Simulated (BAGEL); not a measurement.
# B3LYP/6-31G(d) (density fitting with qzvpp-jkfit, spherical functions) run of [C3H3]− (SMILES [C-]#CC)

Aim: the energy change on altering one bond length of [C3H3]− at B3LYP/6-31G* (density fitting with qzvpp-jkfit, spherical functions), from 2 runs. 

The results are computed with BAGEL 1.2.2.

5 further runs of the same task are left out: 5 that didn't finish.

### Step 1. The structure to begin with

[C3H3]− has 6 atoms, charge -1, and is taken as a singlet. As SMILES, `[C-]#CC`. The coordinates come from a GFN2-xTB relaxation.

Bond lengths: C1–C2 1.228 Å, C2–C3 1.492 Å, C3–H4 1.108 Å, C3–H5 1.108 Å, C3–H6 1.108 Å. Angles: C1–C2–C3 179.7°, C2–C3–H4 112.2°, C2–C3–H5 112.2°, C2–C3–H6 112.2°, H4–C3–H5 106.6°, H4–C3–H6 106.6°, H5–C3–H6 106.6°.

### Step 2. The energy at B3LYP/6-31G(d) (density fitting with qzvpp-jkfit, spherical functions)

Input file dft.json:

```json
{ "bagel": [

{
  "title": "molecule",
  "basis": "6-31gs.json",
  "df_basis": "qzvpp-jkfit",
  "angstrom": "true",
  "geometry": [
    { "atom": "C", "xyz": [       0.201240,      -1.998200,       0.964310 ] },
    { "atom": "C", "xyz": [       0.087170,      -0.896470,       0.432920 ] },
    { "atom": "C", "xyz": [      -0.044280,       0.441560,      -0.213210 ] },
    { "atom": "H", "xyz": [      -0.895410,       0.483420,      -0.921810 ] },
    { "atom": "H", "xyz": [       0.860510,       0.720060,      -0.789080 ] },
    { "atom": "H", "xyz": [      -0.209240,       1.249630,       0.526870 ] }
  ]
},

{
  "title": "ks",
  "xc_func": "b3lyp",
  "charge": -1
},

{
  "title": "print",
  "file": "orbitals.molden",
  "orbitals": "true"
}

]}
```

The basis set 6-31G* is read from a file made from the Basis Set Exchange's data (not shown).

Command:

```bash
$ BAGEL_NUM_THREADS=1 BAGEL dft.json > dft.out
```

What it wrote:

```text
* using 1 threads per process

  ===============================================================
  ===============================================================

  *** Geometry ***

  { "atom" : "C", "xyz" : [      0.380288,     -3.776051,      1.822282 ] },
  { "atom" : "C", "xyz" : [      0.164727,     -1.694083,      0.818100 ] },
  { "atom" : "C", "xyz" : [     -0.083677,      0.834427,     -0.402909 ] },
  { "atom" : "H", "xyz" : [     -1.692080,      0.913531,     -1.741968 ] },
  { "atom" : "H", "xyz" : [      1.626128,      1.360716,     -1.491145 ] },
  { "atom" : "H", "xyz" : [     -0.395406,      2.361458,      0.995640 ] },

  Number of auxiliary basis functions:      279

  Since a DF basis is specified, we compute 2- and 3-index integrals:
    o Being stored without compression. Storage requirement is 0.005 GB

  Number of basis functions:       48
  Number of electrons      :       21

    * METHOD: MOLECULE                             0.06

  *** Kohn-Sham DFT ***

    * Removing 9310 points whose weight is below 1.00e-10
    * Grid points: 80126

  === Nuclear Repulsion ===
    52.0465407337

       - DIIS with orbital gradients will be used.

  === KS iteration (b3lyp / 6-31gs.json) ===
      0        -96.70581963          0.18477787           0.12
      1       -103.33789005          0.15504934           0.10
      2       -101.48719741          0.21227325           0.09
      3       -115.03611637          0.07561865           0.09
      4       -115.14009994          0.06930842           0.09
      5       -115.75198609          0.04005181           0.09
      6       -115.75204156          0.03962103           0.09
      7       -115.93274060          0.02073007           0.09
      8       -115.99323824          0.00624579           0.09
      9       -116.00010653          0.00043937           0.09
     10       -116.00016263          0.00007353           0.09
     11       -116.00016409          0.00000846           0.09
     12       -116.00016410          0.00000288           0.09
     13       -116.00016410          0.00000232           0.09
     14       -116.00016410          0.00000017           0.09
     15       -116.00016410          0.00000009           0.09
     16       -116.00016410          0.00000001           0.09
    * SCF iteration converged.

    * Permanent dipole moment:
           (    0.221354,    -2.206694,     1.064954) a.u.

    * METHOD: KS                                   1.84

    * METHOD: PRINT                                0.01

  ===============================================================
```

Run time: 2 s. Hardware: 1 thread of Arm Neoverse V1, shared host; peak memory 0.2 GiB.

### Step 3. The distorted shape, same level

Input file calc.json:

```json
{ "bagel": [

{
  "title": "molecule",
  "basis": "6-31gs.json",
  "df_basis": "qzvpp-jkfit",
  "angstrom": true,
  "geometry": [
    { "atom": "C", "xyz": [       0.626788,      -2.019129,       1.318596 ] },
    { "atom": "C", "xyz": [       0.512718,      -0.917399,       0.787206 ] },
    { "atom": "C", "xyz": [       0.381268,       0.420631,       0.141076 ] },
    { "atom": "H", "xyz": [      -0.895410,       0.483420,      -0.921810 ] },
    { "atom": "H", "xyz": [       1.286058,       0.699131,      -0.434794 ] },
    { "atom": "H", "xyz": [       0.216308,       1.228701,       0.881156 ] }
  ]
},

{ "title": "ks", "xc_func": "b3lyp", "charge": -1 },

{ "title": "print", "file": "orbitals.molden", "orbitals": true }

]}
```

The basis set 6-31G* is read from a file made from the Basis Set Exchange's data (not shown).

Command:

```bash
$ BAGEL_NUM_THREADS=1 BAGEL calc.json > calc.out
```

What it wrote:

```text
* using 1 threads per process

  ===============================================================
  ===============================================================

  *** Geometry ***

  { "atom" : "C", "xyz" : [      1.184458,     -3.815601,      2.491785 ] },
  { "atom" : "C", "xyz" : [      0.968897,     -1.733633,      1.487604 ] },
  { "atom" : "C", "xyz" : [      0.720492,      0.794877,      0.266595 ] },
  { "atom" : "H", "xyz" : [     -1.692080,      0.913531,     -1.741968 ] },
  { "atom" : "H", "xyz" : [      2.430297,      1.321166,     -0.821642 ] },
  { "atom" : "H", "xyz" : [      0.408763,      2.321908,      1.665144 ] },

  Number of auxiliary basis functions:      279

  Since a DF basis is specified, we compute 2- and 3-index integrals:
    o Being stored without compression. Storage requirement is 0.005 GB

  Number of basis functions:       48
  Number of electrons      :       21

    * METHOD: MOLECULE                             0.06

  *** Kohn-Sham DFT ***

    * Removing 8659 points whose weight is below 1.00e-10
    * Grid points: 80777

  === Nuclear Repulsion ===
    50.6152943919

       - DIIS with orbital gradients will be used.

  === KS iteration (b3lyp / 6-31gs.json) ===
      0        -96.53972722          0.18264594           0.12
      1       -102.95421805          0.15126804           0.10
      2       -100.58477838          0.20761632           0.09
      3       -114.67813047          0.08406889           0.09
      4       -113.21984646          0.10302427           0.09
      5       -115.37543524          0.05621238           0.09
      6       -115.29306789          0.06327175           0.09
      7       -115.73758105          0.03207175           0.09
      8       -115.92149944          0.00960459           0.09
      9       -115.93622038          0.00375520           0.09
     10       -115.93832102          0.00122468           0.09
     11       -115.93858543          0.00023663           0.09
     12       -115.93859360          0.00005508           0.09
     13       -115.93859429          0.00001865           0.09
     14       -115.93859437          0.00000573           0.09
     15       -115.93859437          0.00000530           0.09
     16       -115.93859437          0.00000059           0.09
     17       -115.93859437          0.00000011           0.09
     18       -115.93859437          0.00000004           0.09
     19       -115.93859437          0.00000002           0.09
     20       -115.93859437          0.00000000           0.09
    * SCF iteration converged.

    * Permanent dipole moment:
           (   -0.213294,    -1.847493,     0.567433) a.u.

    * METHOD: KS                                   2.13

    * METHOD: PRINT                                0.01

  ===============================================================
```

It took 2.3 s on 1 thread of Arm Neoverse V1, shared host; peak memory 0.2 GiB.

### Step 4. What came out

At B3LYP/6-31G* (density fitting with qzvpp-jkfit, spherical functions):

| quantity | value |
| --- | --- |
| first shape: total energy | -116.00016 Eh |
| first shape: HOMO energy | 0.97 eV |
| first shape: LUMO energy | 7.61 eV |
| first shape: HOMO–LUMO gap (to an unbound level, set by the basis) | 6.65 eV |
| distorted shape: total energy | -115.93859 Eh |
| distorted shape: HOMO energy | 0.33 eV |
| distorted shape: LUMO energy | 4.78 eV |
| distorted shape: HOMO–LUMO gap (to an unbound level, set by the basis) | 4.45 eV |
| energy change with the C3–H4 bond stretched from 1.108 to 1.662 Å | 1.675 eV |

In words: With the C3–H4 bond stretched from 1.108 to 1.662 Å the energy rises by 1.68 eV (162 kJ/mol). The first shape isn't relaxed at this level, so the change isn't measured from a minimum. The HOMO (first shape) lies at positive energy, 0.97 eV; only total energies tell whether the electron is bound. The HOMO (distorted shape) lies at positive energy, 0.33 eV; only total energies tell whether the electron is bound.
